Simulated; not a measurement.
Job for the program: U-CCSD(T)/cc-pVDZ on H2O (SMILES O), a point of a bond scan (R = 1.059 Å).

Input:
```yaml
crystal:
  periodic: [false, false, false]
  atoms:
    - {symbol: O, position_ang: [-0.00055017, 0.11688585, 0.00000000]}
    - {symbol: H, position_ang: [-0.83903206, -0.52994723, 0.00000000]}
    - {symbol: H, position_ang: [0.84398356, -0.52202547, 0.00000000]}
basis:
  gaussian:
    orbitals: cc-pVDZ
correlation: {method: ccsd_t, electrons: outside_noble_gas}
scf: {omitted_lower_state_checks: [cluster_reference]}
magnetization: {spin_polarized: true, initial_magnetization: 0}
```

The head of its log:

```
WARN dft: RAYON_NUM_THREADS=2 ignored (pool sized by the plan → 2); use --threads N
Functional definition: HF
these checks for a lower state are left out or cut short: cluster_reference
integrals: 0.00 GiB planned
218 factors; integrals over basis functions are off by at most 1.3e-3 eV
mean field: 0.04 GiB planned
mean field evaluation 1: about -2066.4949 eV, gradient 2.1e1 eV
mean field evaluation 2: about -2066.4949 eV, gradient 2.1e1 eV
mean field evaluation 4: about -2068.1921 eV, gradient 1.1e0 eV
mean field evaluation 8: about -2068.2026 eV, gradient 4.6e-4 eV
mean field -2068.20258024 eV, -76.0050429456 hartree, gradient 9.9e-7 eV, S^2 0.000000; 0 other end points of the search recorded, 0 dependent functions left out
1 core orbitals not correlated
reference -2068.20258024 eV, -76.0050429456 hartree; 4, 4 occupied and 19, 19 virtual orbitals, 218 factors
```

Problem. What total energy does the run end on?

Solution. -76.2273 hartree (reference determinant -76.0050, T1 diagnostic 0.008).
